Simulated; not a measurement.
## hcp Y: surface energy of the (11-20) face by level of theory

No measured value is used here.

Problem. Put these levels in order of the surface energy of the (11-20) face that they give for hcp Y, smallest first: LDA, PBE, PBEsol.

Solution. PBE (1.02 J/m²), PBEsol (1.12 J/m²), LDA (1.17 J/m²)

Computed faces are unreconstructed. Each level is taken at its own relaxed cell. The program's density-functional and Hartree–Fock values are scalar-relativistic unless marked +SOC, with PAW data made under PBE.
